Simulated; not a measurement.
# BNH3 (SMILES B[NH]) at RPA@PBE/def2-TZVPP

What is the vertical ionisation energy of BNH3 at RPA@PBE/def2-TZVPP? 

The calculation is run with an electronic-structure code.

45 further runs of the same task are left out: 45 set aside as unsound or not needed.

## 1. The structure to begin with

BNH3 has 5 atoms, charge 0, and is taken as a doublet. As SMILES, `B[NH]`. Geometry: relaxed at PBE0-D4/def2-TZVP.

Bond lengths: B1–N2 1.329 Å, B1–H3 1.210 Å, B1–H4 1.204 Å, N2–H5 0.999 Å. Angles: B1–N2–H5 163.9°, N2–B1–H3 118.8°, N2–B1–H4 121.2°, H3–B1–H4 119.9°.

## 2. The energy at RPA@PBE/def2-TZVPP

The input, in.yaml:

```yaml
crystal:
  periodic: [false, false, false]
  atoms:
    - {symbol: B, position_ang: [-0.310800, -0.370100, -0.091600]}
    - {symbol: N, position_ang: [0.531200, 0.655200, -0.019800]}
    - {symbol: H, position_ang: [-0.414800, -1.107400, 0.862500]}
    - {symbol: H, position_ang: [-0.964100, -0.573100, -1.081900]}
    - {symbol: H, position_ang: [1.208400, 1.321700, 0.289300]}
basis:
  gaussian: {orbitals: def2-TZVPP}
magnetization: {spin_polarized: true, initial_magnetization: 1}
hamiltonian: {xc: {name: PBE}}
correlation: {method: rpa, frozen_orbitals: {B: 1, H: 0, "N": 1}}
accuracy: high
```

On the command line:

```console
$ dft run in.yaml --threads 1 --pin off --max-ram 3480MiB --events-out events.jsonl --progress --plain --runs-dir runs
```

The log of the run:

```text
Warning: RAYON_NUM_THREADS=1 ignored (pool sized by the plan → 1); use --threads N
Functional definition: PBE
  name "PBE"
  parameter kappa = 0.804
  parameter beta = 0.06672455060314922
  exchange = pbe_x(kappa = kappa, mu = beta*pi^2/3)
  correlation = pbe_c(beta = beta)
1698 factors; integrals over basis functions are off by at most 3.1e-9 eV
mean field evaluation 1: about -2204.7880 eV, gradient 4.0e1 eV
mean field evaluation 2: about -2204.7872 eV, gradient 4.0e1 eV
mean field evaluation 4: about -2208.8565 eV, gradient 2.1e1 eV
mean field evaluation 8: about -2211.4401 eV, gradient 1.1e-1 eV
mean field evaluation 16: about -2211.4399 eV, gradient 7.4e-5 eV
mean field evaluation 32: about -2209.1654 eV, gradient 7.3e-2 eV
mean field -2211.43989155 eV, -81.2689170467 hartree, gradient 6.1e-8 eV, S^2 0.755348; 1 other end points of the search recorded, 0 dependent functions left out
2 core orbitals not correlated: weight in the atoms' cores, before any rotation towards them, 1.000 or more for the frozen orbitals, at most 0.000 for the correlated occupied ones
reference -2199.82937807 eV, -80.8422385461 hartree; 6, 5 occupied and 96, 97 virtual orbitals, 1698 factors
Total energy: -2214.08813510 eV, -81.3662382020 hartree
```

Run time: 10 s. Hardware: 1 thread of Arm Neoverse V1, shared host; peak memory 0.38 GiB.

## 3. The singlet cation

The input, input.yaml:

```yaml
crystal:
  periodic: [false, false, false]
  atoms:
    - {symbol: B, position_ang: [-0.310800, -0.370100, -0.091600]}
    - {symbol: "N", position_ang: [0.531200, 0.655200, -0.019800]}
    - {symbol: H, position_ang: [-0.414800, -1.107400, 0.862500]}
    - {symbol: H, position_ang: [-0.964100, -0.573100, -1.081900]}
    - {symbol: H, position_ang: [1.208400, 1.321700, 0.289300]}
basis:
  gaussian:
    orbitals: def2-TZVPP
total_charge: 1
hamiltonian:
  xc: {name: PBE}
correlation:
  method: rpa
  frozen_orbitals: {B: 1, H: 0, "N": 1}
accuracy: high
```

On the command line:

```console
$ dft run input.yaml --threads 1 --pin off --max-ram 3480MiB --events-out events.jsonl --progress --plain --runs-dir runs
```

The log of the run:

```text
Warning: RAYON_NUM_THREADS=1 ignored (pool sized by the plan → 1); use --threads N
Functional definition: PBE
  name "PBE"
  parameter kappa = 0.804
  parameter beta = 0.06672455060314922
  exchange = pbe_x(kappa = kappa, mu = beta*pi^2/3)
  correlation = pbe_c(beta = beta)
1698 factors; integrals over basis functions are off by at most 3.1e-9 eV
mean field evaluation 1: about -2178.7109 eV, gradient 1.0e2 eV
mean field evaluation 2: about -2178.7104 eV, gradient 1.0e2 eV
mean field evaluation 4: about -2189.6543 eV, gradient 6.1e1 eV
mean field evaluation 8: about -2201.1717 eV, gradient 1.8e0 eV
mean field evaluation 16: about -2201.1807 eV, gradient 8.7e-5 eV
mean field evaluation 32: about -2144.5418 eV, gradient 6.7e1 eV
mean field -2201.18071565 eV, -80.8918992862 hartree, gradient 6.9e-8 eV, S^2 0.000000; 2 other end points of the search recorded, 0 dependent functions left out
2 core orbitals not correlated: weight in the atoms' cores, before any rotation towards them, 1.000 or more for the frozen orbitals, at most 0.000 for the correlated occupied ones
reference -2188.97624972 eV, -80.4433934358 hartree; 5, 5 occupied and 97, 97 virtual orbitals, 1698 factors
Total energy: -2203.61448569 eV, -80.9813386856 hartree
```

It took 8.1 s on 1 thread of Arm Neoverse V1, shared host; peak memory 0.34 GiB.

## 4. What came out

Level: RPA@PBE/def2-TZVPP, 2 core orbitals frozen.

| quantity | value |
| --- | --- |
| doublet BNH3: total energy | -81.36624 Eh |
| doublet BNH3: RPA correlation energy (valence) | -524.0 mEh |
| doublet BNH3: ⟨S²⟩ of the reference determinant | 0.755 |
| singlet cation: total energy | -80.98134 Eh |
| singlet cation: RPA correlation energy (valence) | -537.9 mEh |
| vertical ionisation energy (to the singlet cation) | 10.474 eV |

The vertical ionisation energy comes to 10.47 eV (1011 kJ/mol). Only the singlet of the ionised species was computed; a triplet could lie lower.
